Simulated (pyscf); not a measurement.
F–C(F)(F)–O–SiH₃ (SMILES FC(F)(F)O[SiH3]) → O=C(F)–F (SMILES O=C(F)F) + F–SiH₃ (SMILES F[SiH3]) (elimination; singlet surface; C–F, O–Si broken, F–Si formed). Single points on ωB97X-D3(BJ)/def2-SVP structures (PySCF, gas phase). Energies in kJ/mol from the reactant's lowest minimum found.

| level | barrier | reaction energy |
|---|---|---|
| ωB97X-D3(BJ)/def2-TZVP | (withheld) | +5.3 |
| PBE/def2-TZVP | 113.4 | -16.8 |
| r²SCAN/def2-TZVP | 126.9 | +2.0 |
| B3LYP-D3(BJ)/def2-TZVP | (withheld) | (withheld) |
| PBE0-D3(BJ)/def2-TZVP | 136.7 | +7.9 |
| M06-2X/def2-TZVP | 151.1 | +14.7 |

Q: Some entries are withheld; supply them.

A: 
- ωB97X-D3(BJ)/def2-TZVP, barrier: 140.4
- B3LYP-D3(BJ)/def2-TZVP, barrier: 135.1
- B3LYP-D3(BJ)/def2-TZVP, reaction energy: -10.9

The functionals in the table span 37.6 kJ/mol in this barrier, from PBE to M06-2X. One saddle was located; it need not be the lowest between these sides.
